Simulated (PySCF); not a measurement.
**Vertical ionisation from total energies**

System: cyanoethylene (C3H3N), singlet, geometry from GFN2-xTB. Level: B3LYP/6-31G** run with PySCF. Sums are taken with unrounded values, so a last digit can differ.

Total energies at one geometry, open shells unrestricted:

```
state                          E (Eh)
-------------------------  ----------
charge +0, multiplicity 1  -170.83047
charge +1, multiplicity 2  -170.44183
charge +0, multiplicity 3  -170.68943
```

The neutral's highest filled level lies at -7.90 eV.

Question: Work out the vertical ionisation energy, the singlet-triplet gap and compare with the orbital energy.

Answer: IP = E(+1) - E(0) = 0.38864 Eh × 27.2114 eV/Eh = 10.58 eV. The triplet lies 0.14104 Eh = 3.84 eV above the singlet. The orbital estimate -ε(HOMO) = 7.90 eV lies 2.67 eV below this method's own energy difference; for the exact functional the two agree, and approximate functionals with little or no exact exchange put the level too high. All are values of this method in this basis, for the states on which the SCF converged; none is measured.
